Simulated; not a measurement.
## [SiH$_{3}$···H···CN], doublet: the ladder up to UCCSDT(Q)

Geometry: a point of a hydrogen-transfer path between rigid fragments, not a stationary point.

```
atom    x (Å)    y (Å)    z (Å)
  Si  -1.6012   0.0000   0.0000
   H  -2.0960   1.3997   0.0000
   H  -2.0960  -0.6999   1.2122
   H  -2.0960  -0.6999  -1.2122
   H   0.0428   0.0000   0.0000
   N   2.5059   0.0000   0.0000
   C   1.3458   0.0000   0.0000
```

Basis cc-pVDZ. Only valence electrons are correlated (noble-gas cores frozen), which leaves 17 electrons in 59 orbitals. Prefix R: restricted or restricted open-shell reference; prefix U: unrestricted. Active spaces: pair = (3e, 3o) about the gap; frontier = (9e, 9o) about the gap.

Full CI isn't at hand for all of this; UCCSDT(Q) serves as the reference, and is uncertain by about the last step of the cluster series. The frozen core follows each run's orbitals, which can shift R against U totals by a few meV.

Unrestricted rows (U) aren't spin-pure: their determinants' ⟨S²⟩ exceeds S(S+1) by up to 0.21, so they mix in states of higher spin. For open shells CISD is restricted-active-space CI with the open shells as a complete middle space.

* UHF ⟨S²⟩: 0.959
* T1 diagnostic (RCCSD): 0.0216
* largest doubles amplitude (RCCSD): 0.078
* T1 diagnostic (UCCSD): 0.0398

| level | E − E(RHF) (eV) |
| --- | --- |
| UHF | -0.2661 |
| RMP2 | -10.8646 |
| UMP2 | -10.4201 |
| RCCSD | -11.8037 |
| UCCSD | -11.8047 |
| RCCSD(T) | -12.2529 |
| UCCSD(T) | -12.2325 |

Question: Estimate how far UCCSDT(Q) in cc-pVDZ lies from RCCSD(T). The table doesn't fix it; the size of (T) and the diagnostics are the guide.

Answer: UCCSDT(Q) in cc-pVDZ lies 2.58 mEh below RCCSD(T), which is 16 % of the (T) step (-16.51 mEh). The diagnostics are small and the rest is a small part of (T), but (T) is large here. The miss exceeds 1 kcal/mol.

The other levels:

| level | E − E(UCCSDT(Q)) (mEh) | share of correlation (%) | wall time |
| --- | --- | --- | --- |
| CISD | 73.57 | 83.76 | 15 s |
| BCCD(T) | 2.63 | 99.42 | 4.7 s |
| RCCSDT | 1.70 | 99.62 | – |
| UCCSDT | 1.73 | 99.62 | – |
| RCCSDT(Q) | 0.01 | 100.00 | 28 s (H100) |
| CASSCF (pair space) | 424.09 | 6.35 | – |
| NEVPT2 (pair space) | 54.00 | 88.08 | 2.6 s |
| MRCISD (pair space) | 65.58 | 85.52 | – |
| MRCISD+Q (pair space) | 13.80 | 96.95 | 2.4 s (H100) |
| CASSCF (frontier space) | 302.19 | 33.27 | – |
| NEVPT2 (frontier space) | 65.01 | 85.65 | 6.5 s (H100) |
| NEVPT4(SD) (frontier space) | 7.42 | 98.36 | 8 s (H100) |
| MRCISD (frontier space) | 33.58 | 92.58 | – |
| MRCISD+Q (frontier space) | 4.42 | 99.02 | 9 s (H100) |

The correlation energy at UCCSDT(Q), counted from RHF, is -12.323 eV. That run took 25 s on 2 threads of AMD EPYC 7R13 with a shared H100 80 GB, shared host.

Times hold each run's SCF and search for its determinant on a shared host, so for small cases they say little of a method's own cost; rows without a card ran on 1 thread of AMD EPYC 7R13.
